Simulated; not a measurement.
Input file:

```yaml
crystal:
  periodic: [false, false, false]
  atoms:
    - {symbol: B, position_ang: [0.000000, 0.000000, 0.000000]}
    - {symbol: B, position_ang: [0.000000, 0.000000, 2.897000]}
basis:
  gaussian: {orbitals: cc-pVDZ}
magnetization: {spin_polarized: false, initial_magnetization: 2}
correlation: {method: bccd, electrons: outside_noble_gas}
```

```sh
$ dft run in.yaml --threads 1 --pin off --events-out ev --progress --plain --max-ram 2393MiB
```

Output:

```
266 factors; integrals over basis functions are off by at most 1.5e-3 eV
mean field evaluation 1: about -1333.8488 eV, gradient 3.2e0 eV
mean field evaluation 2: about -1333.8490 eV, gradient 3.2e0 eV
mean field evaluation 4: about -1334.0201 eV, gradient 3.7e-1 eV
mean field evaluation 8: about -1334.0218 eV, gradient 1.1e-4 eV
mean field evaluation 16: about -1334.0218 eV, gradient 1.2e-5 eV
mean field evaluation 32: about -1334.0218 eV, gradient 4.2e-2 eV
mean field evaluation 64: about -1333.8488 eV, gradient 3.2e0 eV
mean field evaluation 96: about -1333.8741 eV, gradient 3.2e-6 eV
mean field evaluation 128: about -1334.6418 eV, gradient 2.2e-6 eV
mean field evaluation 160: about -1334.8545 eV, gradient 2.4e-1 eV
...
cycle   3  -4.31717452 eV  change    2.9e-3 eV  update   1.4e-3
cycle   4  -4.31638530 eV  change    7.9e-4 eV  update   7.9e-4
cycle   5  -4.31667353 eV  change   -2.9e-4 eV  update   3.8e-4
cycle   6  -4.31678733 eV  change   -1.1e-4 eV  update   1.7e-4
cycle   7  -4.31677677 eV  change    1.1e-5 eV  update   7.2e-5
cycle   8  -4.31676616 eV  change    1.1e-5 eV  update   2.7e-5
cycle   9  -4.31675472 eV  change    1.1e-5 eV  update   1.1e-5
cycle  10  -4.31674665 eV  change    8.1e-6 eV  update   4.6e-6
cycle  11  -4.31674242 eV  change    4.2e-6 eV  update   2.2e-6
cycle  12  -4.31674242 eV  change   -8.3e-9 eV  update   8.9e-7
WARN: the results are in doubt because among natural orbitals full CI differs from the method by -0.181 eV
Total energy: -1338.33854955 eV, -49.1830345373 hartree
In doubt: among natural orbitals full CI differs from the method by -0.181 eV
```

Ran on 1 thread of Arm Neoverse V1, shared host: 3 s wall, 0.16 GiB peak host memory.
